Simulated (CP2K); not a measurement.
# F2 (fluorine) at B3LYP/6-31G(d) (spherical functions)

What is the vertical singlet–triplet gap of F2 (fluorine) at B3LYP/6-31G* (spherical functions)? 

Program for the calculation: CP2K 2026.2.

8 further runs of the same task are left out: 6 that didn't finish, 2 set aside as unsound or not needed.

### 1 Starting point

F2 has 2 atoms, charge 0, and is taken as a singlet. SMILES: `FF`. Geometry: relaxed at PBE0-D4/def2-TZVP.

Bond lengths: F1–F2 1.376 Å.

### 2 The energy at B3LYP/6-31G(d) (spherical functions)

molecule.xyz

```xyz
2

F     -0.583900     0.212400    -0.295000
F      0.583900    -0.212400     0.295000
```

run.inp

```
&global
  project run
  run_type ENERGY
  print_level MEDIUM
&end global

&force_eval
  method QUICKSTEP
  &dft
    basis_set_file_name ./6_31gs.basis
    potential_file_name POTENTIAL
    &qs
      method GAPW
      eps_default 1.0E-10
    &end qs
    &mgrid
      cutoff 280
      rel_cutoff 50
      ngrids 4
    &end mgrid
    &poisson
      periodic NONE
      poisson_solver MULTIPOLE
    &end poisson
    &scf
      scf_guess ATOMIC
      eps_scf 1.0E-07
      max_scf 150
      added_mos 3
      &diagonalization
        algorithm STANDARD
      &end diagonalization
      &mixing
        method DIRECT_P_MIXING
        alpha 0.4
      &end mixing
    &end scf
    &xc
      &xc_functional
        &hyb_gga_xc_b3lyp
        &end hyb_gga_xc_b3lyp
      &end xc_functional
      &hf
        fraction 0.2
        &screening
          eps_schwarz 1.0E-10
        &end screening
        &memory
          max_memory 1050
        &end memory
      &end hf
    &end xc
    &print
      &moments
        periodic F
        reference COM
        max_moment 1
      &end moments
      &mo ON
        energies T
        occupation_numbers T
        ndigits 6
        &each
          qs_scf 0
        &end each
        add_last NUMERIC
      &end mo
      &lowdin ON
      &end lowdin
      &hirshfeld OFF
      &end hirshfeld
    &end print
  &end dft
  &subsys
    &cell
      abc 8.2 7.4 7.6
      periodic NONE
    &end cell
    &topology
      coord_file_name molecule.xyz
      coord_file_format XYZ
      &center_coordinates
      &end center_coordinates
    &end topology
    &kind F
      basis_set 6-31Gs
      potential ALL
      lebedev_grid 194
      radial_grid 100
    &end kind
  &end subsys
&end force_eval
```

Command:

```console
$ OMP_NUM_THREADS=1 cp2k.psmp -i run.inp -o run.out
```

The program printed:

```text
CP2K| version string:                                       CP2K version 2026.2
[...]
 GLOBAL| Method name                                                        CP2K
[...]
 GLOBAL| Run type                                                         ENERGY
[...]
 DFT| Spin restricted Kohn-Sham (RKS) calculation                            RKS
 DFT| Multiplicity                                                             1
[...]
 DFT| Charge                                                                   0
[...]
 FUNCTIONAL| HYB_GGA_XC_B3LYP:
[...]
 QS| Method:                                                                GAPW
[...]
 QS| Density cutoff [a.u.]:                                                140.0
[...]
 QS| Relative density cutoff [a.u.]:                                        25.0
[...]
                             - Atoms:                                          2
[...]
                             - Spherical basis functions:                     28
[...]
 Number of electrons:                                                         18
[...]
     1 P_Mix/Diag. 0.40E+00    0.8     0.34226950      -199.5816087362 -2.00E+02
[...]
    10 DIIS/Diag.  0.10E-06    0.5     0.00000002      -199.4950415149 -2.71E-11
  *** SCF run converged in    10 steps ***
[...]
  Overlap energy of the core charge distribution:               0.00000000000000
  Self energy of the core charge distribution:               -209.12677936959636
  Core Hamiltonian energy:                                     -9.60584170709182
  Hartree energy:                                              24.79795762077072
  Exchange-correlation energy:                                 -5.72779872819162
  Hartree-Fock Exchange energy:                                -3.99689718258290
[...]
                     Mulliken Population Analysis
 #  Atom  Element  Kind  Atomic population                           Net charge
       1     F        1          9.000000                             -0.000000
       2     F        1          9.000000                              0.000000
 # Total charge                             18.000000                  0.000000
[...]
  Dipole moment [Debye]
    X=  0.1235317E-10 Y= -0.5063627E-11 Z=  0.7962288E-11  Total=      0.0000000
 ENERGY| Total FORCE_EVAL ( QS ) energy [hartree]           -199.495041514856240
[...]
```

It took 8.1 s on 1 thread of Intel Xeon Platinum 8488C (Sapphire Rapids), shared host; peak memory 0.4 GiB.

### 3 The triplet

gas.inp

```
&global
   project_name gas
   run_type ENERGY
   print_level MEDIUM
&end global

&force_eval
   method QUICKSTEP
   &dft
      basis_set_file_name ./6_31gs.basis
      potential_file_name POTENTIAL
      charge 0
      multiplicity 3
      uks T
      &qs
         method GAPW
         eps_default 1.0E-10
      &end qs
      ! plane-wave cutoff in Ry
      &mgrid
         cutoff 280
         rel_cutoff 50
         ngrids 4
      &end mgrid
      ! cluster boundary conditions
      &poisson
         periodic NONE
         poisson_solver MULTIPOLE
      &end poisson
      ! self-consistent field
      &scf
         scf_guess ATOMIC
         eps_scf 1.0E-06
         max_scf 30
         &ot ON
            minimizer DIIS
            preconditioner FULL_SINGLE_INVERSE
         &end ot
         &outer_scf
            eps_scf 1.0E-06
            max_scf 10
         &end outer_scf
      &end scf
      &xc
         &xc_functional
            &hyb_gga_xc_b3lyp
            &end hyb_gga_xc_b3lyp
         &end xc_functional
         ! exact exchange
         &hf
            fraction 0.2
            &screening
               eps_schwarz 1.0E-10
               screen_on_initial_p F
            &end screening
            &interaction_potential
               potential_type COULOMB
            &end interaction_potential
            &memory
               max_memory 1050
            &end memory
         &end hf
      &end xc
      ! extra output
      &print
         &moments
            periodic F
            reference COM
            max_moment 1
         &end moments
         &mo_cubes
            nlumo 3
            nhomo -1
            write_cube F
         &end mo_cubes
         &lowdin ON
         &end lowdin
         &hirshfeld OFF
         &end hirshfeld
      &end print
   &end dft
   ! structure
   &subsys
      ! box in angstrom
      &cell
         abc [angstrom] 8.2 7.4 7.6
         periodic NONE
      &end cell
      &coord
         F     -0.583900     0.212400    -0.295000
         F      0.583900    -0.212400     0.295000
      &end coord
      &topology
         &center_coordinates
         &end center_coordinates
      &end topology
      &kind F
         basis_set 6-31Gs
         potential ALL
         lebedev_grid 194
         radial_grid 100
      &end kind
   &end subsys
&end force_eval
```

Command:

```console
$ OMP_NUM_THREADS=1 cp2k.psmp gas.inp > gas.out
```

The program printed:

```text
CP2K| version string:                                       CP2K version 2026.2
[...]
 GLOBAL| Method name                                                        CP2K
[...]
 GLOBAL| Run type                                                         ENERGY
[...]
 DFT| Spin unrestricted (spin-polarized) Kohn-Sham calculation               UKS
 DFT| Multiplicity                                                             3
[...]
 DFT| Charge                                                                   0
[...]
 FUNCTIONAL| HYB_GGA_XC_B3LYP:
[...]
 QS| Method:                                                                GAPW
[...]
 QS| Density cutoff [a.u.]:                                                140.0
[...]
 QS| Relative density cutoff [a.u.]:                                        25.0
[...]
                             - Atoms:                                          2
[...]
                             - Spherical basis functions:                     28
[...]
 Number of electrons:                                                         10
[...]
     1 OT DIIS     0.80E-01    1.7     0.49618436      -190.5369606039 -1.91E+02
[...]
     8 OT DIIS     0.80E-01    1.0     0.00000091      -199.3657497152 -3.89E-12
  *** SCF run converged in     8 steps ***
[...]
  Overlap energy of the core charge distribution:               0.00000000000000
  Self energy of the core charge distribution:               -209.12677936959636
  Core Hamiltonian energy:                                     -9.13063231762059
  Hartree energy:                                              24.53468301486631
  Exchange-correlation energy:                                 -5.74203086282819
  Hartree-Fock Exchange energy:                                -4.01032734914625
[...]
                     Mulliken Population Analysis
 #  Atom  Element  Kind  Atomic population (alpha,beta) Net charge  Spin moment
       1     F        1         5.000000     4.000000    -0.000000     1.000000
       2     F        1         5.000000     4.000000     0.000000     1.000000
 # Total charge and spin       10.000000     8.000000     0.000000     2.000000
[...]
  Dipole moment [Debye]
    X=  0.1314249E-05 Y= -0.9502244E-06 Z= -0.2622451E-06  Total=      0.0000016
[...]
 HOMO - LUMO gap [eV] :    3.357116
 ENERGY| Total FORCE_EVAL ( QS ) energy [hartree]           -199.365749715193772
[...]
```

Run time: 2.5 min. Hardware: 1 thread of Intel Xeon Platinum 8488C (Sapphire Rapids), shared host; peak memory 0.45 GiB.

### 4 Summary of results

Level: B3LYP/6-31G* (spherical functions).

| quantity | value |
| --- | --- |
| singlet: total energy | -199.49504 Eh |
| singlet: dipole moment | 0.00 D |
| singlet: HOMO energy | -10.55 eV |
| singlet: LUMO energy | -2.94 eV |
| singlet: HOMO–LUMO gap | 7.62 eV |
| triplet: total energy | -199.36575 Eh |
| triplet: dipole moment | 0.00 D |
| triplet: HOMO energy (highest over α and β) | -6.73 eV |
| triplet: LUMO energy (lowest over α and β) | -6.21 eV |
| triplet: ⟨S²⟩ | 2.005 |
| vertical energy of the triplet above the singlet | 3.518 eV |

In words: At this shape the triplet lies 3.52 eV (81 kcal/mol) above the singlet.
